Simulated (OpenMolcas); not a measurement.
# SiH3 (silyl radical), step by step

We compute a series of 9 runs (ROHF/6-31G, CASSCF(7,7)/6-31G, CASPT2(7,7)/6-31G, CASPT2[IPEA 0](7,7)/6-31G, SC-NEVPT2(7,7)/6-31G, PC-NEVPT2(7,7)/6-31G, MC-PDFT[tPBE](7,7)/6-31G, MRCI(7,7)/6-31G, and more) of SiH3 (silyl radical). 

The calculation is run with OpenMolcas 26.06.

## (1) Starting point

The species is SiH3 (4 atoms), meant as a doublet with charge 0. As SMILES, `[SiH3]`. The Si1–H4 distance was set to 1.858 Å, away from the relaxed value.

Bond lengths: Si1–H2 1.486 Å, Si1–H3 1.486 Å. Angles: H2–Si1–H3 111.2°. A long bond or contact: Si1–H4 1.858 Å.

## (2) A single-point energy at ROHF/6-31G (run 1)

step1.inp

```
* H3Si Hartree-Fock
>>> EXPORT MOLCAS_PRINT=2
&GATEWAY
BasLib=$CurrDir
Coord
4
angstrom
Si       0.524476      -0.224462       0.049986
H        0.789846       0.467738       1.337916
H        0.006656      -1.599212       0.274146
H       -0.628890       0.763250      -1.019990
Basis=6-31G
Group=NoSym
&SEWARD
&SCF
UHF
Spin=2
PrOrbitals=1 1
&RASSCF
FileOrb=$Project.UnaOrb
Spin=2
Nactel=1 0 0
Inactive=8
Ras2=1
OutOrbitals=Canonical
OrbListing=Nothing
```

The basis set 6-31G is read from a file made from the Basis Set Exchange's data (not shown).

On the command line:

```
$ export MOLCAS_MEM=1860
$ pymolcas step1.inp > step1.log
```

Log:

```text
--- Start Module: gateway ---
[...]
--- Stop Module: gateway /rc=_RC_ALL_IS_WELL_ ---
[...]
      Basis functions           19
[...]
--- Start Module: scf ---
[...]
       Convergence after  13 Iterations
[...]
::    Total SCF energy                               -290.5391120437
[...]
      Total spin, S                                     0.5034036752
[...]
--- Stop Module: scf /rc=_RC_ALL_IS_WELL_ ---
--- Start Module: rasscf ---
[...]
      Number of active orbitals                  1
[...]
      Spin quantum number                      0.5
[...]
      Active orbitals                            1
[...]
      Number of CSFs                             1
[...]
      Number of root(s) required                 1
[...]
      Convergence after  7 iterations
[...]
      printout of CI-coefficients larger than  0.05 for root  1
      energy=    -290.538315
      conf/sym  1     Coeff  Weight
             1  u   1.00000 1.00000
      Natural orbitals and occupation numbers for root  1
      sym 1:   1.000000
      ************************************************************************************************************************
      *                                                    Final results                                                     *
[...]
::    RASSCF root number  1 Total energy:   -290.53831524
[...]
      Total electronic charge=   17.000000
      Total            charge=   -0.000000
[...]
      Dipole Moment (debye):
      Origin of the operator (angstrom)=    0.4788   -0.2145    0.0644
                   X=  6.3297E-01               Y= -4.2449E-01               Z=  3.5874E-01           Total=  8.4234E-01
      Quadrupole Moment (debye*angstrom):
[...]
--- Stop Module: rasscf /rc=_RC_ALL_IS_WELL_ ---
[...]
```

Run time: 1.6 s. Hardware: 1 thread of Intel Xeon 6975P-C (Granite Rapids), shared host; peak memory 0.37 GiB.

## (3) A single-point energy at CASSCF(7,7)/6-31G (run 2)

step2.input

```
* H3Si CASSCF
&GATEWAY
BasLib
$CurrDir
Coord
4
angstrom
Si       0.524476      -0.224462       0.049986
H        0.789846       0.467738       1.337916
H        0.006656      -1.599212       0.274146
H       -0.628890       0.763250      -1.019990
Basis
6-31G
Group
NoSym
&SEWARD
&RASSCF
FileOrb
$CurrDir/step1.RasOrb
Spin
2
Nactel
7 0 0
Inactive
5
Ras2
7
OrbListing
Nothing
```

The basis set 6-31G is read from a file made from the Basis Set Exchange's data (not shown).

On the command line:

```
$ export MOLCAS_MEM=1860
$ pymolcas step2.input > step2.log
```

Log:

```text
--- Start Module: gateway ---
[...]
--- Stop Module: gateway /rc=_RC_ALL_IS_WELL_ ---
--- Start Module: seward ---
[...]
      Basis functions           19
--- Stop Module: seward /rc=_RC_ALL_IS_WELL_ ---
--- Start Module: rasscf ---
[...]
      Number of active orbitals                  7
[...]
      Spin quantum number                      0.5
[...]
      Active orbitals                            7
[...]
      Number of CSFs                           784
[...]
      Number of root(s) required                 1
[...]
      Convergence after 11 iterations
[...]
      printout of CI-coefficients larger than  0.05 for root  1
      energy=    -290.596397
      conf/sym  1111111     Coeff  Weight
             1  222u000  -0.97008 0.94106
            17  2202u00  -0.05240 0.00275
            80  220u200  -0.14788 0.02187
           110  202u020  -0.06191 0.00383
           115  202u002  -0.05859 0.00343
           123  ud2u0ud   0.06234 0.00389
      Natural orbitals and occupation numbers for root  1
      sym 1:   1.980630   1.968030   1.938208   1.001102   0.060991   0.023330   0.027709
      ************************************************************************************************************************
      *                                                    Final results                                                     *
[...]
::    RASSCF root number  1 Total energy:   -290.59639744
[...]
      Total electronic charge=   17.000000
      Total            charge=   -0.000000
[...]
      Dipole Moment (debye):
      Origin of the operator (angstrom)=    0.4788   -0.2145    0.0644
                   X=  4.3368E-01               Y= -3.1961E-01               Z=  3.0169E-01           Total=  6.1745E-01
      Quadrupole Moment (debye*angstrom):
[...]
--- Stop Module: rasscf /rc=_RC_ALL_IS_WELL_ ---
[...]
```

Wall time 1.5 s (1 thread of Intel Xeon 6975P-C (Granite Rapids), shared host); peak memory 0.37 GiB.

Runs 3 to 8 aren't shown in full; the table further down has their settings and results.

## (4) A single-point energy at MRACPF(7,7)/6-31G (run 9)

step9.inp

```
* H3Si MR-ACPF

&GATEWAY
 BASLIB
 $CurrDir
 COORD
 4
 angstrom
 Si       0.524476      -0.224462       0.049986
 H        0.789846       0.467738       1.337916
 H        0.006656      -1.599212       0.274146
 H       -0.628890       0.763250      -1.019990
 BASIS
 6-31G
 GROUP
 NoSym

&SEWARD

&RASSCF
 FILEORB
 $CurrDir/step2.RasOrb
 SPIN
 2
 NACTEL
 7 0 0
 INACTIVE
 5
 RAS2
 7
 ORBLISTING
 Nothing

&MOTRA
 LUMORB
 FROZEN
 5

&GUGA
 ELECTRONS
 7
 SPIN
 2
 INACTIVE
 0
 ACTIVE
 7
 CIALL
 1

&MRCI
 ACPF
```

The basis set 6-31G is read from a file made from the Basis Set Exchange's data (not shown).

On the command line:

```
$ export MOLCAS_MEM=1860
$ pymolcas step9.inp > step9.log
```

Log:

```text
--- Start Module: gateway ---
[...]
--- Stop Module: gateway /rc=_RC_ALL_IS_WELL_ ---
[...]
      Basis functions           19
[...]
      Number of active orbitals                  7
[...]
      Spin quantum number                      0.5
[...]
      Active orbitals                            7
[...]
      Number of CSFs                           784
[...]
      Number of root(s) required                 1
[...]
      Convergence after  5 iterations
[...]
      printout of CI-coefficients larger than  0.05 for root  1
      energy=    -290.596397
      conf/sym  1111111     Coeff  Weight
             1  222u000   0.97008 0.94106
            17  2202u00   0.05240 0.00275
            80  220u200   0.14787 0.02187
           110  202u020   0.06191 0.00383
           115  202u002   0.05858 0.00343
           123  ud2u0ud  -0.06234 0.00389
      Natural orbitals and occupation numbers for root  1
      sym 1:   1.980629   1.968031   1.938216   1.001103   0.060984   0.023330   0.027707
      ************************************************************************************************************************
      *                                                    Final results                                                     *
[...]
::    RASSCF root number  1 Total energy:   -290.59639744
[...]
      Dipole Moment (debye):
      Origin of the operator (angstrom)=    0.4788   -0.2145    0.0644
                   X=  4.3368E-01               Y= -3.1969E-01               Z=  3.0184E-01           Total=  6.1757E-01
      Quadrupole Moment (debye*angstrom):
[...]
--- Start Module: guga ---
[...]
--- Stop Module: guga /rc=_RC_ALL_IS_WELL_ ---
[...]
       USE THE DEFAULT ACPF G-VALUE GFAC=  0.28571428571428570
[...]
      Total electronic charge=   17.000000
      Total            charge=   -0.000000
[...]
  ACPF State   1     Total energy:   -290.61591970
[...]
```

It took 4.8 s on 1 thread of Intel Xeon 6975P-C (Granite Rapids), shared host; peak memory 0.37 GiB.

## (5) All runs side by side

```csv
run,level,active rule,inactive,energy (Eh),dipole moment (D) of the reference,wall time
1,ROHF/6-31G,–,–,-290.538315,0.84,1.6 s
2,"CASSCF(7,7)/6-31G",full valence,5,-290.596397,0.62,1.5 s
3,"CASPT2(7,7)/6-31G",full valence,5,-290.611321,0.62,1.7 s
4,"CASPT2[IPEA 0](7,7)/6-31G",full valence,5,-290.611984,0.62,1.5 s
5,"SC-NEVPT2(7,7)/6-31G",full valence,5,-290.610091,0.62,2 s
6,"PC-NEVPT2(7,7)/6-31G",full valence,5,-290.610383,0.62,1.7 s
7,"MC-PDFT[tPBE](7,7)/6-31G",full valence,5,-290.995706,0.62,1.7 s
8,"MRCI(7,7)/6-31G",full valence,5,-290.615718,0.62,4.5 s
9,"MRACPF(7,7)/6-31G",full valence,5,-290.615920,0.62,4.8 s
```

## (6) Summary of results

```
                                                quantity          value
                  run 9, MRACPF(7,7)/6-31G: total energy  -290.61592 Eh
run 9, MRACPF(7,7)/6-31G: dipole moment (CASSCF density)         0.62 D
```

In words: Below the ROHF energy at the same shape and in the same basis (6-31G): CASSCF(7,7) -58.1 mEh; CASPT2(7,7) -73.0 mEh; CASPT2[IPEA 0](7,7) -73.7 mEh; SC-NEVPT2(7,7) -71.8 mEh; PC-NEVPT2(7,7) -72.1 mEh; MRCI(7,7) -77.4 mEh. Active-space methods hold only the correlation inside their space unless a perturbation or CI step follows. All runs together took 21 s, the longest 4.8 s.
